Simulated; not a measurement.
Input file:

```yaml
crystal:
  periodic: [false, false, false]
  atoms:
    - {symbol: Ge, position_ang: [0.000000, 0.000000, 0.784674]}
    - {symbol: Al, position_ang: [0.000000, 0.000000, -1.878421]}
    - {symbol: H, position_ang: [-1.125990, -0.000002, -0.523581]}
    - {symbol: H, position_ang: [1.125990, 0.000002, -0.523581]}
    - {symbol: H, position_ang: [0.000002, -1.402706, -2.609571]}
    - {symbol: H, position_ang: [-0.000002, 1.402706, -2.609571]}
basis:
  gaussian: {orbitals: cc-pVDZ}
magnetization: {spin_polarized: false, initial_magnetization: 1}
correlation: {method: ccsd, electrons: outside_noble_gas}
scf: {lower_state_search: off}
```

```sh
$ dft run in.yaml --threads 1 --pin off --events-out ev --progress --plain --max-ram 2393MiB
```

Log:

```
these checks for a lower state are left out or cut short: stability, starts, cluster_reference, orbital_swaps, neighbouring_geometries, increment
681 factors; integrals over basis functions are off by at most 1.1e-3 eV
mean field evaluation 1: about -63116.7614 eV, gradient 1.0e1 eV
mean field evaluation 2: about -63116.7658 eV, gradient 1.0e1 eV
mean field evaluation 4: about -63117.6205 eV, gradient 7.1e-1 eV
mean field evaluation 8: about -63117.6228 eV, gradient 3.0e-4 eV
mean field -63117.62277433 eV, -2319.5298542955 hartree, gradient 1.3e-6 eV, S^2 0.750000; 0 other end points of the search recorded, 0 dependent functions left out
19 core orbitals not correlated: weight in the atoms' cores, before any rotation towards them, 1.000 or more for the frozen orbitals, at most 0.000 for the correlated occupied ones
reference -63117.62277433 eV, -2319.5298542955 hartree; 6, 5 occupied and 40, 41 virtual orbitals, 681 factors
second order -4.28146417 eV of doubles, -0.05631403 eV of singles
cycle   1  -5.16653430 eV  change   -8.3e-1 eV  update   7.3e-2
cycle   2  -5.46309026 eV  change   -3.0e-1 eV  update   2.5e-2
cycle   3  -5.47405511 eV  change   -1.1e-2 eV  update   6.3e-3
cycle   4  -5.47273401 eV  change    1.3e-3 eV  update   2.2e-3
cycle   5  -5.47216217 eV  change    5.7e-4 eV  update   7.7e-4
cycle   6  -5.47201906 eV  change    1.4e-4 eV  update   2.4e-4
cycle   7  -5.47207493 eV  change   -5.6e-5 eV  update   9.2e-5
cycle   8  -5.47211525 eV  change   -4.0e-5 eV  update   2.8e-5
cycle   9  -5.47210677 eV  change    8.5e-6 eV  update   9.1e-6
Total energy: -63123.09488110 eV, -2319.7309505100 hartree
Checks for a lower state left out: stability, starts, cluster_reference, orbital_swaps, neighbouring_geometries, increment
```

Ran on 1 thread of Arm Neoverse V1, shared host: 1.5 s wall, 0.15 GiB peak host memory.
